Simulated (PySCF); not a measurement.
## Static response to an electric field

C₄H₅NO.
Numbering: `[NH2:1][c:2]1[cH:3][cH:4][o:5][cH:6]1` (hydrogens: H7, H8 on N1; H9 on C3; H10 on C4; H11 on C6)

Geometry (PBE0-D3(BJ)/def2-SVP, Å), atoms numbered from 1 in this order:
```xyz
11
C4H5NO angstrom
N      1.782    0.021    0.258
C      0.405    0.007    0.088
C     -0.394    1.109   -0.369
C     -1.688    0.682   -0.316
O     -1.756   -0.578    0.131
C     -0.486   -0.996    0.375
H      2.203   -0.899    0.314
H      2.269    0.593   -0.421
H     -0.041    2.089   -0.683
H     -2.632    1.162   -0.562
H     -0.370   -2.006    0.756
```

Level: CAM-B3LYP/def2-SVPD (PySCF), static field, nuclei fixed, core orbitals frozen in the response. The polarisability tensor in these axes (au):

```
x   69.23 -0.46  2.26
y   -0.46 59.21 -7.56
z    2.26 -7.56 41.10
```

Q: Give the principal values, the mean and the anisotropy Δα = √{½[(α1 − α2)² + (α2 − α3)² + (α1 − α3)²]}.

A: Principal values 38.23, 61.76 and 69.55 au; mean 56.51 au = 8.37 Å³ = 9.32 × 10⁻⁴⁰ C²·m²/J; Δα = 28.24 au (50 % of the mean).

Q: What is the dipole moment, and where does it point?

A: (1.44, 0.09, -1.06) D, 1.79 D in size, pointing from the negative to the positive side. Measured along this direction, the outermost atoms are H10 at the negative end and H8 at the positive end.

Q: What are the principal values of the traceless quadrupole moment, Θ = ½Σq(3rr − r²1), about the centre of nuclear charge?

A: -9.62, 1.43, 8.19 D·Å. The values depend on the origin, since the dipole doesn't vanish. The electronic extent ⟨r²⟩ about the same centre is 485 bohr², a root-mean-square distance of 1.76 Å for the 44 electrons.

Q: Find the Langevin capture rate constant for NO+ (29.998 u) meeting this molecule (83.037 u), k = 2.342 × 10⁻⁹ cm³/s × √(α in Å³ / reduced mass in u).

A: The reduced mass is 22.04 u, so k = 1.44 × 10⁻⁹ cm³/s. The formula leaves out the permanent dipole, which adds to the capture rate.

Q: In a dilute gas of rigid molecules at 273 K, how does the orientational term μ²/3kT compare with the electronic polarisability?

A: In Gaussian units μ²/3kT = 28.33 Å³ against 8.37 Å³, a ratio of 3.38; the Debye molar polarisation (4π/3)N_A(α + μ²/3kT) is 92.6 cm³/mol, leaving out the vibrational part.

Q: Sum over states: ᾱ = Σ f/ω², ω in Eh. What share falls to these 10 lowest TDDFT singlets (eV, f)? 5.41, 0.0024; 5.64, 0.0814; 6.24, 0.0011; 6.52, 0.0144; 6.67, 0.0302; 7.02, 0.0113; 7.22, 0.0168; 7.33, 0.2078; 7.35, 0.1334; 7.50, 0.0925.

A: They add up to 9.06 au, 16.0 % of the 56.51 au; the largest single term is 2.87 au, from the state at 7.33 eV. Terms in order: 0.06, 1.90, 0.02, 0.25, 0.50, 0.17, 0.24, 2.87, 1.83, 1.22 au. Higher excitations give the rest. The strengths listed sum to 0.591.

Isolated species at its PBE0-D3(BJ)/def2-SVP geometry, gas phase.

The TDDFT CAM-B3LYP/def2-SVPD run behind this (11 atoms in its input) took 40 s of wall time on one thread (processor not recorded).
